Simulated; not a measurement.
Reaction (hydrogen abstraction from a C–H bond): `CC(F)F` + H• → `[CH2]C(F)F`• + H₂

Calculated with an electronic-structure code (gas phase, PBE0-D4/def2-TZVP geometries, no zero-point term in ΔE). CBS: MP2 limit from def2 TZ/QZ plus the TZ coupled-cluster correction, frozen cores. This one scheme is used for every species, atoms too. DFT in def2-TZVPP. HSE06 is defined as in plane-wave codes. No spin–orbit coupling; open shells (•) take unrestricted orbitals.

Question: Is it downhill or uphill in electronic energy at CCSD(T)/CBS, and by how much? (An estimate is asked.)

Answer: The calculation gave: Uphill: ΔE = +0.14 eV.

Question: What do these levels give: PBE-D4, r2SCAN-D4, BHLYP-D4, r2SCAN0, HSE06, LC-ωPBE? (Estimate.)

Answer: The calculation gave: PBE-D4 0.19, r2SCAN-D4 -0.01, BHLYP-D4 0.04, r2SCAN0 0.01, HSE06 0.19, LC-ωPBE 0.19 eV.

Largest T1 diagnostic among the species: 0.012.

Leaving LDA and LC-ωPBE aside and taking each functional with its dispersion term where it has one, the values, not all of them listed here, spread over 0.26 eV, from BLYP-D4 to PBE-QIDH. LDA lies +0.19 eV from PBE without D4. At CCSD(T), def2-SVP lies +0.13 eV from the extrapolated value and def2-TZVPP −0.00 eV.

Wall times of runs on species here (2 to 8 atoms): BLYP-D4/def2-TZVPP single point (3 runs), 0.1 to 1.8 s each; PBE0-D4/def2-TZVP vibrational analysis (3 runs), 0.15 to 87 s each. They ran on 2 threads of AMD EPYC 7R13 (where recorded). Some hosts were shared, and the program was a development build.
